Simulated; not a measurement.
Rock-salt BaSe was calculated with Hartree–Fock (plane waves, PAW).

Settings: plane-wave cutoff 460 eV, 8×8×8 k mesh, Fermi–Dirac smearing 0.01 eV, scalar-relativistic PAW data made under PBE.

Pressure at four volumes; x = ln(V/40.678 Å³). One pressure is withheld.

| V (Å³/atom) | x | P (GPa) |
|---|---|---|
| 38.644 | -0.0513 | 1.876 |
| 40.678 | 0.0000 | -0.020 |
| 41.695 | 0.0247 | -0.792 |
| 42.712 | 0.0488 | ? |

Question: Pass a parabola P(x) through the three rows shown, estimate the bulk modulus and its pressure derivative near zero pressure, and predict the withheld pressure.

Answer: Slopes between the rows: (-0.020 − (1.876))/(0.0000 − (-0.0513)) = -36.96 and (-0.792 − (-0.020))/(0.0247 − (0.0000)) = -31.26 GPa. Their difference over the span 0.0760 is c = 5.70/0.0760 = 75.0 GPa, so P(x) = 1.876 + (-36.96)(x − (-0.0513)) + 75.0 (x − (-0.0513))(x − (0.0000)). At the middle row B = −dP/dx = −[-36.96 + 75.0 × 0.0513] = 33.1 GPa, and B′ = dB/dP = 2c/B = 4.5. At x = 0.0488 the parabola gives -1.457 GPa; the run gives -1.467 GPa. The Birch–Murnaghan fit to the energies at all volumes has B0 = 33.1 GPa and B′ = 4.4.

Note: the cell is over a tenth larger than the published one (another phase or state, or a fault of the published cell, is possible).

Spin–orbit coupling is not included.
